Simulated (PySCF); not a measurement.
Choosing a basis for TDDFT

Species: C4H6F2.
SMILES: `C(=C/C(F)F)/C`

TDDFT with PBE0 (PySCF), vertical singlets, core orbitals frozen in the response, spherical d and f functions. The structure is a single PBE0-D3(BJ)/def2-SVP conformer in the gas phase; no vibrational or solvent corrections.

Problem. How do the low singlets change with the basis? Take 6-31+G*, aug-cc-pVDZ, def2-TZVP and def2-TZVPD.

Solution. 

```tsv
basis	functions	diffuse	S1 (eV)	S2 (eV)	S3 (eV)	S4 (eV)	S5 (eV)	LUMO (eV)	α (au)
6-31+G*	120	yes	6.87	7.12	7.45	7.54	7.81	-0.39	49.4
aug-cc-pVDZ	192	yes	6.59	6.95	7.19	7.35	7.38	-0.46	53.5
def2-TZVP	222	no	7.05	7.39	7.75	8.29	8.63	-0.35	50.1
def2-TZVPD	282	yes	6.82	7.08	7.35	7.57	7.84	-0.44	53.5
```

States are compared by their number. Against the largest diffuse basis here (def2-TZVPD, itself not a converged limit), sets without diffuse functions differ by up to 0.23 eV in S1 and 0.79 eV in S5; the smaller diffuse sets differ by up to 0.23 and 0.45 eV. State by state, the largest deviation of a set without diffuse functions is S1 0.23, S2 0.31, S3 0.40, S4 0.73, S5 0.79 eV. The same number needn't mean the same state in each row. Against def2-TZVPD the polarisability deviates by -8% in 6-31+G*, 0% in aug-cc-pVDZ, -6% in def2-TZVP. A single + in a Pople set puts diffuse functions on heavy atoms only.

Wall time of the runs with 12 atoms in the input: TDDFT PBE0/6-31+G*, 13 s; TDDFT PBE0/aug-cc-pVDZ, 25 s; TDDFT PBE0/def2-TZVP, 32 s; TDDFT PBE0/def2-TZVPD, 46 s. They ran on one thread of Arm Neoverse V1. This isn't a like-for-like benchmark. The hosts were shared with other jobs.
